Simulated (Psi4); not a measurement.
# DLPNO-CCSD(T)/def2-TZVP (density fitting, density fitting for correlation, pno convergence tight, sweep point 3) run of [AlH4]− (SMILES [H][Al-]([H])([H])[H])

Aim: the energy change on altering one bond length of [AlH4]− at DLPNO-CCSD(T)/def2-TZVP (density fitting, density fitting for correlation, pno convergence tight, sweep point 3), from 2 runs. 

Program for the calculation: Psi4 1.11.

### Step 1. The system as given

[AlH4]− has 5 atoms, charge -1, and is taken as a singlet. SMILES: `[H][Al-]([H])([H])[H]`. Geometry: a GFN2-xTB relaxation, a rough one for these elements and not checked as a minimum.

Bond lengths: Al1–H2 1.627 Å, Al1–H3 1.628 Å, Al1–H4 1.628 Å, Al1–H5 1.628 Å. Angles: H2–Al1–H3 109.3°, H2–Al1–H4 109.4°, H2–Al1–H5 109.6°, H3–Al1–H4 109.3°, H3–Al1–H5 109.5°, H4–Al1–H5 109.6°.

### Step 2. A single-point energy at DLPNO-CCSD(T)/def2-TZVP (density fitting, density fitting for correlation, pno convergence tight, sweep point 3)

File job.inp:

```
memory 1.6 GB

molecule m {
  -1 1
  Al    -0.00274010    -0.00204090    -0.00001890
  H      0.02430188    -0.03650951     3.07471669
  H      2.89135656     0.02456644    -1.04479178
  H     -1.46247795     2.52112142    -0.98292215
  H     -1.45044039    -2.50713744    -1.04700276
  units au
  symmetry c1
}

set {
  basis def2-TZVP
  reference rhf
  puream true
  scf_type df
  num_frozen_docc 5
  pno_convergence tight
}

energy('dlpno-ccsd(t)')
```

Command:

```console
$ psi4 -n 1 job.inp job.out
```

job.out (excerpt; [...] marks lines left out):

```text
[...]
  Running in c1 symmetry.
[...]
  Nuclear repulsion =   18.097726279675012
[...]
  Multiplicity = 1
[...]
  Nalpha       = 9
  Nbeta        = 9
[...]
    Number of basis functions: 61
[...]
   @DF-RHF iter   1:  -244.21867269723975   -6.75894e-01   2.92128e-03 ADIIS/DIIS
[...]
    Orbital Energies [Eh]
    ---------------------
    Doubly Occupied:
       1A    -58.209925     2A     -4.626121     3A     -2.941038
       4A     -2.941037     5A     -2.941029     6A     -0.356472
       7A     -0.196202     8A     -0.195952     9A     -0.195681
[...]
  @DF-RHF Final Energy:  -244.24459843151229
   => Energetics <=
    Nuclear Repulsion Energy =             18.0977262796750118
    One-Electron Energy =                -379.4777345173864660
    Two-Electron Energy =                 117.1354098061991920
    Total Energy =                       -244.2445984315122871
[...]
 Multipole Moments:
 ------------------------------------------------------------------------------------
     Multipole            Electronic (a.u.)      Nuclear  (a.u.)        Total (a.u.)
 ------------------------------------------------------------------------------------
 L = 1.  Multiply by 2.5417464519 to convert [e a0] to [Debye]
 Dipole X            :         -0.0117785            0.0061317           -0.0056468
 Dipole Y            :         -0.0085295            0.0045670           -0.0039625
 Dipole Z            :          0.0004311            0.0000338            0.0004650
 Magnitude           :                                                    0.0069141
[...]
   * WARNING: This answer will likely vary from one obtained by a energy('dlpno-mp2') call
                due to lack of a semi-canonical MP2 prescreening step in DLPNO-MP2, as well
[...]
  @LCCSD(T) iter   3:  -0.002437104824 -7.975e-09  7.713e-09        0
[...]
```

It took 4.2 s on 1 thread of Intel Xeon 6975P-C (Granite Rapids), shared host; peak memory 0.27 GiB.

### Step 3. The distorted shape

File alh4.in:

```
memory 1.6 GB

molecule {
  -1 1
  Al     0.28680751     0.49899163     0.20938354
  H      0.31384949     0.46452303     3.28411913
  H      3.18090418     0.52559898    -0.83538934
  H     -1.17293033     3.02215395    -0.77351970
  H     -1.45044039    -2.50713744    -1.04700276
  units au
  symmetry c1
}

set {
  basis           def2-TZVP
  reference       rhf
  puream          true
  scf_type        df
  num_frozen_docc 5
  pno_convergence tight
}

energy("dlpno-ccsd(t)")
```

Command:

```console
$ psi4 -i alh4.in -o alh4.out -n 1
```

alh4.out (excerpt; [...] marks lines left out):

```text
[...]
  Running in c1 symmetry.
[...]
  Nuclear repulsion =   17.338170868356141
[...]
  Multiplicity = 1
[...]
  Nalpha       = 9
  Nbeta        = 9
[...]
    Number of basis functions: 61
[...]
   @DF-RHF iter   1:  -244.20897117255612   -7.30096e-01   2.76103e-03 DIIS/ADIIS
[...]
    Orbital Energies [Eh]
    ---------------------
    Doubly Occupied:
       1A    -58.238898     2A     -4.651473     3A     -2.966602
       4A     -2.966601     5A     -2.966076     6A     -0.354910
       7A     -0.206539     8A     -0.206276     9A     -0.173183
[...]
  @DF-RHF Final Energy:  -244.23276405954667
   => Energetics <=
    Nuclear Repulsion Energy =             17.3381708683561406
    One-Electron Energy =                -377.6807561983542882
    Two-Electron Energy =                 116.1098212704514765
    Total Energy =                       -244.2327640595466676
[...]
 Multipole Moments:
 ------------------------------------------------------------------------------------
     Multipole            Electronic (a.u.)      Nuclear  (a.u.)        Total (a.u.)
 ------------------------------------------------------------------------------------
 L = 1.  Multiply by 2.5417464519 to convert [e a0] to [Debye]
 Dipole X            :          0.3429540           -0.1234555            0.2194985
 Dipole Y            :          0.6049397           -0.2196703            0.3852693
 Dipole Z            :          0.2567643           -0.0936843            0.1630800
 Magnitude           :                                                    0.4724480
[...]
   * WARNING: This answer will likely vary from one obtained by a energy('dlpno-mp2') call
                due to lack of a semi-canonical MP2 prescreening step in DLPNO-MP2, as well
[...]
  @LCCSD(T) iter   2:  -0.002529169841 -9.446e-07  1.260e-07        0
[...]
```

It took 3.9 s on 1 thread of Intel Xeon 6975P-C (Granite Rapids), shared host; peak memory 0.27 GiB.

### Step 4. Outcome

Level: DLPNO-CCSD(T)/def2-TZVP (density fitting, density fitting for correlation, pno convergence tight, sweep point 3), 5 core orbitals frozen.

| quantity | value |
| --- | --- |
| first shape: total energy | -244.39415 Eh |
| first shape: HOMO energy (Hartree–Fock orbitals) | -5.32 eV |
| first shape: LUMO energy (Hartree–Fock orbitals) | 8.45 eV |
| first shape: HOMO–LUMO gap (to an unbound level, set by the basis) | 13.78 eV |
| first shape: correlation energy (5 core orbitals frozen) | -149.5 mEh |
| first shape: (T) correction | -2.44 mEh |
| first shape: T1 diagnostic | 0.011 |
| distorted shape: total energy | -244.38183 Eh |
| distorted shape: HOMO energy (Hartree–Fock orbitals) | -4.71 eV |
| distorted shape: LUMO energy (Hartree–Fock orbitals) | 8.29 eV |
| distorted shape: HOMO–LUMO gap (to an unbound level, set by the basis) | 13.00 eV |
| distorted shape: correlation energy (5 core orbitals frozen) | -149.1 mEh |
| distorted shape: (T) correction | -2.53 mEh |
| distorted shape: T1 diagnostic | 0.013 |
| energy change with the Al1–H5 bond stretched from 1.628 to 1.954 Å | 0.335 eV |

What this shows: With the Al1–H5 bond stretched from 1.628 to 1.954 Å the energy rises by 0.34 eV (7.7 kcal/mol). The first shape isn't relaxed at this level, so the change isn't measured from a minimum. The triples (first shape) make up 1.6 % of the correlation energy. The triples (distorted shape) make up 1.7 % of the correlation energy.
